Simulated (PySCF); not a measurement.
Two species compared at the same levels of theory.

First species: C5H12NP.
InChI=1S/C5H12NP/c1-6-7(2)5-3-4-5/h5-6H,3-4H2,1-2H3

Second species: benzyl fluoride, C₇H₇F.
SMILES: `C(F)c1ccccc1`

Levels: CAM-B3LYP/def2-SVPD for dipole moment, HOMO energy, LUMO energy, HOMO–LUMO gap, static isotropic polarisability and electronic spatial extent ⟨r²⟩ about the centre of nuclear charge; TDDFT CAM-B3LYP/def2-SVPD for lowest singlet excitation; TDA CAM-B3LYP/def2-SVPD for lowest triplet excitation (Tamm–Dancoff); GFN2-xTB for rotational constant A and rotational constant C. Geometries: GFN2-xTB. Each structure is a single optimised conformer of the isolated species, non-relativistic unless stated. Electronic properties by PySCF.

Dipoles, sizes and rotational constants follow the conformer. The torsions of the flexible species, by atom-mapped SMILES:
- `[CH3:1][NH:2][P:3]([CH3:4])[CH:5]1[CH2:6][CH2:7]1`: C1–N2–P3–C4 175°, N2–P3–C5–C6 180°
- `[F:1][CH2:2][c:3]1[cH:4][cH:5][cH:6][cH:7][cH:8]1`: F1–C2–C3–C4 180°

Problem. Which of the two has the higher HOMO energy, and by how much?

Solution. The first: -7.08 eV against -8.47 eV, a difference of 1.39 eV.

Problem. Which of the two has the higher LUMO energy, and by how much?

Solution. The first: 1.47 eV against 0.65 eV, a difference of 0.82 eV.

Problem. Which has the higher S1 energy?

Solution. The second: 5.50 eV against 5.39 eV, a difference of 0.11 eV.

Problem. Which has the higher rotational constant C?

Solution. The first: 1.222 GHz against 1.143 GHz, a difference of 0.079 GHz.

Problem. Which of the two has the higher static isotropic polarisability, and by how much?

Solution. The first: 93.2 au against 78.8 au, a difference of 14.4 au.

Problem. Which has the higher ⟨r²⟩?

Solution. The first: 1062 bohr² against 977 bohr², a difference of 85 bohr².

Problem. Which has the higher HOMO–LUMO gap?

Solution. The second: 9.12 eV against 8.55 eV, a difference of 0.57 eV.

Problem. Which has the higher T1 energy?

Solution. The first: 4.58 eV against 4.14 eV, a difference of 0.44 eV.

On the first: A dipole of 0.65 D is allowed in C1, and pure rotational transitions are dipole-allowed. The vertical singlet–triplet gap S1 − T1 is 0.81 eV (TDDFT singlet less Tamm–Dancoff triplet; S1: HOMO→LUMO, weight 0.70; T1: HOMO→LUMO, weight 0.53).

On the second: S1 lies 3.62 eV below the HOMO–LUMO gap; its leading configuration is HOMO→LUMO, weight 0.30, beside HOMO→LUMO+1, weight 0.26. The vertical singlet–triplet gap S1 − T1 is 1.36 eV (TDDFT singlet less Tamm–Dancoff triplet; S1: HOMO→LUMO, weight 0.30, beside HOMO→LUMO+1, weight 0.26; T1: HOMO→LUMO, weight 0.36, beside HOMO−1→LUMO, weight 0.21).

Run times: of two timed runs behind this (TDDFT CAM-B3LYP/def2-SVPD; inputs of 15 to 19 atoms), the shorter needed 32 s of wall time and the longer 61 s, on one thread of Arm Neoverse V1 (where recorded). Some hosts were shared, so the times are rough.
